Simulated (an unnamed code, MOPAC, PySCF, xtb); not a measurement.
Complex: C2H4 (SMILES C=C) (first 6 atoms) with C2H2 (SMILES C#C); geometry from B3LYP-D3(BJ)/def2-TZVP, rigid monomers moved along the line of their centres of mass till C2···H9 is 4.97 Å.
(charge 0, multiplicity 1):
```xyz
10

C     -0.717    -0.188    -0.118
C      0.604    -0.087    -0.162
H     -1.357     0.685    -0.164
H     -1.213    -1.148    -0.036
H      1.243    -0.960    -0.117
H      1.099     0.873    -0.245
C      0.137     0.332     5.833
C      0.179     0.430     7.025
H      0.099     0.244     4.771
H      0.217     0.518     8.083
```

```tsv
level	interaction energy (kcal/mol)	minus MP2/CBS(aug-cc-pVDZ, aug-cc-pVTZ) + ΔCCSD(T)/aug-cc-pVDZ	cost
GFN-FF	-0.08	0.15	-
AM1	-0.04	0.19	-
PM6	-0.05	0.18	-
PM7	-0.14	0.09	-
GFN1-xTB	-0.08	0.15	-
GFN2-xTB	-0.19	0.04	-
HF/STO-3G (no counterpoise)	-0.05	0.18	-
HF/3-21G (no counterpoise)	-0.19	0.05	-
HF/6-31G* (no counterpoise)	-0.19	0.04	-
PBE-D4/def2-TZVPPD	-0.24	-0.01	×1
r2SCAN-D3(BJ)/def2-TZVPPD	-0.23	0.00	×2
B3LYP/3-21G (no counterpoise)	-0.16	0.08	-
B3LYP/def2-TZVPPD	-0.15	0.09	×1
PBE0/def2-TZVPPD	-0.19	0.04	×1
wB97X-V/def2-TZVPPD	-0.23	0.00	×3
MP2/6-31G* (no counterpoise)	-0.19	0.04	-
MP2/aug-cc-pVDZ	-0.24	-0.01	-
SCS-MP2/aug-cc-pVTZ	-0.22	0.01	-
CCSD/aug-cc-pVDZ	-0.22	0.02	-
MP2/CBS(aug-cc-pVDZ, aug-cc-pVTZ) + ΔCCSD(T)/aug-cc-pVDZ	-0.23	0.00	×10
```

 The comparison column counts from a level with limits of its own.

The rows run from -0.24 (MP2/aug-cc-pVDZ) to -0.04 kcal/mol (AM1). The 3 functionals in def2-TZVPPD without D3 or D4 span 0.09, from wB97X-V to B3LYP.

Counterpoise-corrected where a basis set is named; no monomer relaxation. Rows marked so take none.

Cores are frozen in the correlated methods. CBS: X⁻³ extrapolation of the correlation energy, Hartree–Fock from the larger set. Rows in 3-21G, 6-31G*, STO-3G carry no dispersion term and start afresh at each structure (6-31G* with six Cartesian d functions). MP2/6-31G* freezes PySCF's default core. The state that AM1, PM6, PM7 reach isn't checked; PM7 holds dispersion and hydrogen-bond terms.

The values were computed with the unnamed code with Gaussian orbitals; MOPAC for AM1, PM6, PM7 (differences of heats of formation); PySCF for 3-21G rows, 6-31G* rows, STO-3G rows, the dispersion terms; xtb for the GFN methods. Each number belongs to the level named beside it.

Costs are rough ratios of core time to PBE/def2-TZVPPD (about 7 s over the structures, on one shared machine); a dash marks a level with no comparable run of its own.
